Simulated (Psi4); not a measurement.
# C2H3F+ (SMILES [CH2][CH+]F): UCAM-LDA0/d-aug-cc-pVDZ (density fitting), part 2 of 2

Psi4 1.11. Earlier steps stand in the parts before.

## 3. The distorted shape, same level

calc.in

```
memory 1.6 GB

molecule molecule1 {
  1 2
  C
  C 1 R2
  F 2 R3 1 A3
  H 1 R4 2 A4 3 D4
  H 1 R5 4 A5 2 D5
  H 2 R6 3 A6 1 D6

  R2 = 1.360138
  R3 = 1.279938
  A3 = 124.69046
  R4 = 1.09559
  A4 = 121.95142
  D4 = 26.59686
  R5 = 1.089409
  A5 = 115.81368
  D5 = -176.01521
  R6 = 1.3262
  A6 = 113.17887
  D6 = 176.4277
  units angstrom
}

set globals {
  basis     d-aug-cc-pVDZ
  reference uks
  scf_type  df
}

result, w = energy("cam-lda0", return_wfn=True)
oeprop(w, "MULTIPOLE(3)", "MULLIKEN_CHARGES", "DIPOLE", "MBIS_CHARGES", "WIBERG_LOWDIN_INDICES", title="CAM-LDA0")
```

Run with:

```console
psi4 -n 1 calc.in calc.out
```

calc.out (excerpt; [...] marks lines left out):

```text
[...]
  Running in c1 symmetry.
[...]
  Nuclear repulsion =   67.096184172117432
[...]
  Multiplicity = 2
[...]
  Nalpha       = 12
  Nbeta        = 11
[...]
    Number of basis functions: 135
[...]
    0.2500   Short-range LDA exchange with error function kernel (erfc) [omega = 0.3333]
[...]
   @DF-UKS iter   1:  -176.55346844865781   -1.26459e-01   2.76780e-03 DIIS/ADIIS
[...]
   @DF-UKS iter   9:  -176.63634591350558   -7.40466e-07   8.62755e-07 DIIS
[...]
   @S^2 Observed:                7.531354973E-01
[...]
  @DF-UKS Final Energy:  -176.63634591350558
   => Energetics <=
    Nuclear Repulsion Energy =             67.0961841721174324
    One-Electron Energy =                -368.6193655761596801
    Two-Electron Energy =                 139.7805957886294266
    DFT Exchange-Correlation Energy =     -14.8937602980927704
    Empirical Dispersion Energy =           0.0000000000000000
    VV10 Nonlocal Energy =                  0.0000000000000000
    Total Energy =                       -176.6363459135055791
[...]
 Multipole Moments:
 ------------------------------------------------------------------------------------
     Multipole            Electronic (a.u.)      Nuclear  (a.u.)        Total (a.u.)
 ------------------------------------------------------------------------------------
 L = 1.  Multiply by 2.5417464519 to convert [e a0] to [Debye]
 Dipole X            :          0.0857288           -0.1264959           -0.0407671
 Dipole Y            :         -1.7179051            2.8303321            1.1124271
 Dipole Z            :          2.3511948           -3.4335795           -1.0823848
 Magnitude           :                                                    1.5526470
[...]
  Mulliken Charges: (a.u.)
   Center  Symbol    Alpha    Beta     Spin     Total
       1     C     2.69271  2.00314  0.68957  1.30415
       2     C     2.98273  2.68668  0.29605  0.33060
       3     F     4.72018  4.62633  0.09385 -0.34651
       4     H     0.64003  0.66334 -0.02330 -0.30337
       5     H     0.61320  0.64554 -0.03233 -0.25874
       6     H     0.35115  0.37498 -0.02383  0.27388
   Total alpha = 12.00000, Total beta = 11.00000, Total charge =  1.00000
[...]
```

Run time: 18 s. Hardware: 1 thread of Intel Xeon at 2.80GHz (Skylake/Cascade Lake), shared host; peak memory 0.46 GiB.

Atomic charges (e):

```tsv
atom	MBIS	Mulliken
C1	-0.070	+1.304
C2	+0.331	+0.331
F3	+0.004	-0.347
H4	+0.250	-0.303
H5	+0.250	-0.259
H6	+0.234	+0.274
```

## 4. What came out

What follows sums up all 2 parts.

Level: UCAM-LDA0/d-aug-cc-pVDZ (density fitting).

| quantity | value |
| --- | --- |
| first shape: total energy | -176.65748 Eh |
| first shape: HOMO energy (highest over α and β) | -17.61 eV |
| first shape: LUMO energy (lowest over α and β) | -11.94 eV |
| first shape: ⟨S²⟩ | 0.753 |
| distorted shape: total energy | -176.63635 Eh |
| distorted shape: HOMO energy (highest over α and β) | -17.48 eV |
| distorted shape: LUMO energy (lowest over α and β) | -11.83 eV |
| distorted shape: ⟨S²⟩ | 0.753 |
| energy change with the C2–H6 bond stretched from 1.105 to 1.326 Å | 0.575 eV |

With the C2–H6 bond stretched from 1.105 to 1.326 Å the energy rises by 0.58 eV (13.3 kcal/mol). The first shape isn't relaxed at this level, so the change isn't measured from a minimum. Mulliken charges (first shape) run from -0.35 on H4 to +1.26 on C2; in a basis this large or diffuse they mean little. Mulliken charges (distorted shape) run from -0.35 on F3 to +1.30 on C1; in a basis this large or diffuse they mean little.
